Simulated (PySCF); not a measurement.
## Where the electron goes

Compound: 2-pentanol, C₅H₁₂O.
Z-matrix (Å and degrees, PBE0-D3(BJ)/def2-SVP geometry), rows numbered from 1:
```
C 
C   1  1.5200
C   2  1.5215  1  113.14
C   3  1.5195  2  113.86  1   179.50
C   4  1.5205  3  112.28  2   178.40
O   4  1.4117  3  107.22  2   -59.32
H   1  1.1006  2  111.66  3  -179.44
H   1  1.1020  2  111.23  3   -59.37
H   1  1.1024  2  111.49  3    60.26
H   2  1.1012  1  110.35  3   121.59
H   2  1.1047  1  109.73  3  -122.11
H   3  1.1037  2  110.05  1   -58.40
H   3  1.1049  2  109.64  1    58.36
H   4  1.1116  3  107.75  2    58.96
H   5  1.1008  4  111.43  3   -60.68
H   5  1.1022  4  111.02  3   179.48
H   5  1.1010  4  110.20  3    59.87
H   6  0.9619  4  108.13  3   175.90
```

Computed with TDDFT CAM-B3LYP/def2-SVPD, vertical, gas phase, core orbitals frozen in the response (PySCF).

Kohn–Sham orbitals with the atoms that hold most of them (Löwdin shares over 4%, at most four atoms; ? is withheld):

```tsv
orbital	ε (eV)	atoms
HOMO-3	-10.80	C2 24%, C3 19%, C1 14%, H10 7%
HOMO-2	-10.47	C2 24%, C3 16%, C1 14%, H11 9%
HOMO-1	-10.25	?
HOMO	-9.33	O6 55%, C4 15%, C5 10%, H14 8%
LUMO	1.18	?
LUMO+1	1.76	C1 30%, H9 11%, H7 10%, H8 9%
LUMO+2	2.00	C5 15%, O6 13%, H17 12%, H15 9%
```

(1) Which atoms hold the HOMO-1, and with what shares?

(2) Which atoms hold the LUMO, and with what shares?

(3) The HOMO–LUMO gap is 10.51 eV. Where does the response calculation put the lowest singlet, and from which orbitals?

(4) Give energy, strength and leading configuration of S1 and S2, and follow the Löwdin shares of the leading atoms from the occupied to the empty orbital.

Answers

(1) C3 (bonded to 2 C and 2 H) 18%; C4 (bonded to 2 C, O and H) 16%; C2 (bonded to 2 C and 2 H) 12%; O6 (bonded to C and H) 12%. By element: carbon 46% or more, oxygen 12%.

(2) O6 (bonded to C and H) 24%; H18 (bonded to O) 14%; C5 (bonded to C and 3 H) 14%; C4 (bonded to 2 C, O and H) 10%. By element: oxygen 24%, carbon 24% or more, hydrogen 14% or more.

(3) S1 is at 6.99 eV (f = 0.0089), 3.52 eV below the gap, made of HOMO→LUMO (84%). 

(4) 
- S1 (6.99 eV, f 0.0089), HOMO→LUMO (84%): O6 55% → 24%, C4 15% → 10%, H18 at most 8% → 14%
- S2 (8.44 eV, f 0.017), HOMO-1→LUMO (77%): C3 18% → at most 10%, C4 16% → 10%, O6 12% → 24%, H18 at most 13% → 14%

One conformer stands for the species.

Cost: the TDDFT CAM-B3LYP/def2-SVPD run behind this (18 atoms in its input) took 2.9 min of wall time on one thread (processor not recorded).
